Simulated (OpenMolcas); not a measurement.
# BNH4 (SMILES BN) at 6 levels

Aim: a comparison of 6 runs (HF/STO-3G, UHF/STO-3G, B2PLYP/STO-3G, PBE/STO-3G, PBE0/STO-3G, UB3LYP/STO-3G) of BNH4. 

The results are computed with OpenMolcas 26.06.

### 1 The system as given

BNH4 has 6 atoms, charge 0, and is taken as a singlet. SMILES: `BN`. The N2–H5 distance was set to 2.012 Å, away from the relaxed value. At this shape a bond of the SMILES string is far longer than usual.

Bond lengths: B1–N2 1.385 Å, B1–H3 1.197 Å, B1–H4 1.197 Å, N2–H6 1.006 Å. Angles: B1–N2–H6 123.2°, N2–B1–H3 119.0°, N2–B1–H4 119.0°, H3–B1–H4 122.0°.

### 2 A single-point energy at HF/STO-3G (run 1)

The input, test.inp:

```
&GATEWAY
  BASLIB
  $CurrDir
  COORD
  6
  angstrom
  B        0.139488      -1.315871       0.705967
  N        0.413788       0.041129       0.742367
  H        0.493488      -2.004271       1.619067
  H       -0.444312      -1.764971      -0.237633
  H       -0.121600       1.313700      -0.720800
  H        0.899688       0.485129       1.502867
  BASIS
  STO-3G
  GROUP
  NoSym

&SEWARD

&SCF
  THRESHOLDS
  1e-10 1e-07 1e-07 1e-05
  PRORBITALS
  1 1
```

The basis set STO-3G is read from a file made from the Basis Set Exchange's data (not shown).

Launch:

```console
$ export MOLCAS_MEM=1860
$ pymolcas test.inp > test.log
```

Standard output:

```text
--- Start Module: gateway ---
[...]
--- Stop Module: gateway /rc=_RC_ALL_IS_WELL_ ---
--- Start Module: seward ---
[...]
      Basis functions           14
--- Stop Module: seward /rc=_RC_ALL_IS_WELL_ ---
--- Start Module: scf ---
[...]
       Convergence after  12 Iterations
[...]
::    Total SCF energy                                -80.1819495646
[...]
      Total spin, S                                     0.0000000000
[...]
      Total electronic charge=   16.000000
      Total            charge=   -0.000000
[...]
      Dipole Moment (debye):
      Origin of the operator (angstrom)=    0.2811   -0.5473    0.7006
                   X=  3.0415E-01               Y=  1.8244E+00               Z= -7.2542E-02           Total=  1.8510E+00
      Quadrupole Moment (debye*angstrom):
[...]
--- Stop Module: scf /rc=_RC_ALL_IS_WELL_ ---
[...]
```

Run time: 1.6 s. Hardware: 1 thread of Arm Neoverse V1, shared host; peak memory 0.37 GiB.

### 3 The energy at UHF/STO-3G (run 2)

The input, test.input:

```
&gateway
  baslib = $CurrDir
  coord
  6
  angstrom
  B        0.139488      -1.315871       0.705967
  N        0.413788       0.041129       0.742367
  H        0.493488      -2.004271       1.619067
  H       -0.444312      -1.764971      -0.237633
  H       -0.121600       1.313700      -0.720800
  H        0.899688       0.485129       1.502867
  basis = STO-3G
  group = NoSym

&seward

&scf
  uhf
  thresholds = 1e-10 1e-07 1e-07 1e-05
  scramble = 0.25
  prorbitals = 1 1
```

The basis set STO-3G is read from a file made from the Basis Set Exchange's data (not shown).

Launch:

```console
$ export MOLCAS_MEM=1860
$ pymolcas test.input > test.log
```

Standard output:

```text
--- Start Module: gateway ---
[...]
--- Stop Module: gateway /rc=_RC_ALL_IS_WELL_ ---
--- Start Module: seward ---
[...]
      Basis functions           14
--- Stop Module: seward /rc=_RC_ALL_IS_WELL_ ---
--- Start Module: scf ---
[...]
       Convergence after  23 Iterations
[...]
::    Total SCF energy                                -80.2808587296
[...]
      Total spin, S                                     0.5708335574
[...]
      Total electronic charge=   16.000000
      Total            charge=   -0.000000
[...]
      Dipole Moment (debye):
      Origin of the operator (angstrom)=    0.2811   -0.5473    0.7006
                   X=  5.6348E-01               Y=  1.1633E+00               Z=  6.5213E-01           Total=  1.4478E+00
      Quadrupole Moment (debye*angstrom):
[...]
--- Stop Module: scf /rc=_RC_ALL_IS_WELL_ ---
[...]
```

Run time: 1.9 s. Hardware: 1 thread of Arm Neoverse V1, shared host; peak memory 0.37 GiB.

Runs 3 to 4 aren't shown in full; the table further down has their settings and results.

### 4 The energy at PBE0/STO-3G (run 5)

The input, test.input:

```
&GATEWAY
BasLib = $CurrDir
Coord
6
angstrom
B        0.139488      -1.315871       0.705967
N        0.413788       0.041129       0.742367
H        0.493488      -2.004271       1.619067
H       -0.444312      -1.764971      -0.237633
H       -0.121600       1.313700      -0.720800
H        0.899688       0.485129       1.502867
Basis = STO-3G
Group = NoSym
&SEWARD
GridInput
Grid=UltraFine
End of Grid
&SCF
KSDFT = PBE0
Thresholds = 1e-10 1e-07 1e-07 1e-05
PrOrbitals = 1 1
```

The basis set STO-3G is read from a file made from the Basis Set Exchange's data (not shown).

Launch:

```console
$ export MOLCAS_MEM=1860
$ pymolcas test.input > test.log
```

Standard output:

```text
--- Start Module: gateway ---
[...]
--- Stop Module: gateway /rc=_RC_ALL_IS_WELL_ ---
--- Start Module: seward ---
[...]
      Basis functions           14
--- Stop Module: seward /rc=_RC_ALL_IS_WELL_ ---
--- Start Module: scf ---
[...]
       Convergence after  14 Iterations
[...]
::    Total KS-DFT energy                             -80.6750058530
[...]
      Total spin, S                                     0.0000000000
[...]
      Total electronic charge=   16.000000
      Total            charge=   -0.000000
[...]
      Dipole Moment (debye):
      Origin of the operator (angstrom)=    0.2811   -0.5473    0.7006
                   X=  4.2298E-01               Y=  2.0130E+00               Z=  8.4891E-02           Total=  2.0587E+00
      Quadrupole Moment (debye*angstrom):
[...]
--- Stop Module: scf /rc=_RC_ALL_IS_WELL_ ---
[...]
```

Wall time 5.4 s (1 thread of Arm Neoverse V1, shared host); peak memory 0.37 GiB.

### 5 A single-point energy at UB3LYP/STO-3G (run 6)

The input, test.input:

```
>>> EXPORT MOLCAS_PRINT=2

&gateway
  baslib=$CurrDir
  coord
  6
  angstrom
  B        0.139488      -1.315871       0.705967
  N        0.413788       0.041129       0.742367
  H        0.493488      -2.004271       1.619067
  H       -0.444312      -1.764971      -0.237633
  H       -0.121600       1.313700      -0.720800
  H        0.899688       0.485129       1.502867
  basis=STO-3G
  group=NoSym

&seward
  gridinput
  Grid=UltraFine
  End of Grid

&scf
  uhf
  ksdft=B3LYP
  thresholds=1e-10 1e-07 1e-07 1e-05
  scramble=0.25
  prorbitals=1 1
```

The basis set STO-3G is read from a file made from the Basis Set Exchange's data (not shown).

Launch:

```console
$ export MOLCAS_MEM=1860
$ pymolcas test.input > test.log
```

Standard output:

```text
--- Start Module: gateway ---
[...]
--- Stop Module: gateway /rc=_RC_ALL_IS_WELL_ ---
--- Start Module: seward ---
[...]
      Basis functions           14
--- Stop Module: seward /rc=_RC_ALL_IS_WELL_ ---
--- Start Module: scf ---
[...]
       Convergence after  22 Iterations
[...]
::    Total KS-DFT energy                             -80.7995468246
[...]
      Total spin, S                                     0.3859254817
[...]
      Total electronic charge=   16.000000
      Total            charge=   -0.000000
[...]
      Dipole Moment (debye):
      Origin of the operator (angstrom)=    0.2811   -0.5473    0.7006
                   X=  4.9171E-01               Y=  1.7966E+00               Z=  2.9158E-01           Total=  1.8853E+00
      Quadrupole Moment (debye*angstrom):
[...]
--- Stop Module: scf /rc=_RC_ALL_IS_WELL_ ---
[...]
```

Wall time 12 s (1 thread of Arm Neoverse V1, shared host); peak memory 0.37 GiB.

### 6 All runs side by side

```csv
run,level,scramble,frozen core orbitals,energy (Eh),dipole moment (D),HOMO energy (eV),LUMO energy (eV),wall time
1,HF/STO-3G,–,–,-80.181950,1.85,-8.54,2.96,1.6 s
2,UHF/STO-3G,0.25,–,-80.280859,1.45,-9.32,6.17,1.9 s
3,B2PLYP/STO-3G,–,2,-80.633388,1.97,-7.26,0.23,4.5 s
4,PBE/STO-3G,–,–,-80.679376,1.98,-4.61,-2.27,6 s
5,PBE0/STO-3G,–,–,-80.675006,2.06,-6.04,-1.28,5.4 s
6,UB3LYP/STO-3G,0.25,–,-80.799547,1.89,-5.64,-1.20,12 s
```

### 7 Results

```
            quantity         value
 run 6: total energy  -80.79955 Eh
run 6: dipole moment        1.89 D
  run 6: HOMO energy      -5.64 eV
  run 6: LUMO energy      -1.20 eV
run 6: HOMO–LUMO gap       4.44 eV
         run 6: ⟨S²⟩         0.535
```

What this shows: The dipole moment (its size) runs from 1.45 D (UHF/STO-3G) to 2.06 D (PBE0/STO-3G). The HOMO–LUMO gap runs from 2.34 eV (PBE/STO-3G) to 15.49 eV (UHF/STO-3G). For B2PLYP the log adds the whole second-order term; the table takes 0.27 of it, as the functional is defined. Totals of different functionals can't be ranked against each other. In runs 1, 2, 3, 4, 5, 6 the basis is minimal, so the values are rough. Spin contamination of the reference: run 2 ⟨S²⟩ = 0.90, run 6 ⟨S²⟩ = 0.53. Where it is this large, the reference is a mixture of spin states, and values that rest on it are in doubt. All runs together took 31 s, the longest 12 s.
